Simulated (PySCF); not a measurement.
Telling isomers of C$_{5}$H$_{8}$ apart by NMR

Theoretical values (PySCF 2.14.0 with density-fitted response routines): couplings computed with B3LYP/pcJ-1 (spin–dipole term left out of most H,H and C,H couplings), NMR shieldings at PBE0/pcSseg-1/GIAO, structure optimised with GFN2-xTB. Isolated molecule, non-relativistic, equivalent nuclei averaged, one conformer.

Shifts are taken against calculated references (same method and geometry level): TMS for ¹H and ¹³C. Multiplet labels drop J under 1 Hz and among equivalent protons, and merge close values. Unscaled 3J(H,H) run several per cent high. Vicinal couplings that depend on rotamer populations or ring flexing (ring, CH–CH, X–H and H–F types) are those of the one conformer. Shifts are as computed. Against solution values, carbons near 30 ppm lie about +3 ppm off and those near 130 ppm about +5 ppm. Of 1211 compounds with measured shifts, 218 miss one by over three times the rms of a fit or turn the order of signals round; such compounds aren't used in these exercises.

(1) Tabulate the signals of `C=C1CCC1`, `C=C/C=C/C` and their relative energies.

(2) What is the quickest way to tell C=C1CCC1 from C=C/C=C/C?

## Answers

(1) 
| SMILES | carbon types | δC | δH | E rel. (kcal/mol) |
| --- | --- | --- | --- | --- |
| C=C1CCC1 | 1×C 4×CH2 | 157.9, 114.7, 31.5, 15.8 | 5.22 (quint, 2H), 2.84 (m, 4H), 1.99 (m, 2H) | 7.3 |
| C=C/C=C/C | 3×CH 1×CH2 1×CH3 | 145.7, 140.3, 139.2, 121.4, 22.5 | 6.53 (ddd, 1H), 6.35 (m, 1H), 5.97 (dq, 1H), 5.36 (dq, 1H), 5.24 (d of quint, 1H), 1.95 (ddt, 3H) | 0.0 |

Energies are electronic energies at PBE0/pcSseg-1 on these geometries, without zero-point or thermal terms, each for the one conformer computed, which needn't be the lowest.

(2) Count the carbon signals: 4 against 5. The first has a fully substituted alkene carbon (C) at 157.9 ppm, the second an alkene CH at 145.7 ppm. In the proton spectra the most deshielded non-exchanging signals are 5.22 (quint, J = 3.4 Hz, 2H) and 6.53 (ddd, J = 17.7, 11.5, 10.7 Hz, 1H).

Wall time of the runs with 13 atoms in the input: PBE0/pcSseg-1 NMR shielding (2 runs), 8.3 to 14 s each; B3LYP/pcJ-1 indirect spin-spin coupling (2 runs), 18 to 29 s each. They ran on one thread (processor not recorded). Each time covers all that its run computed.
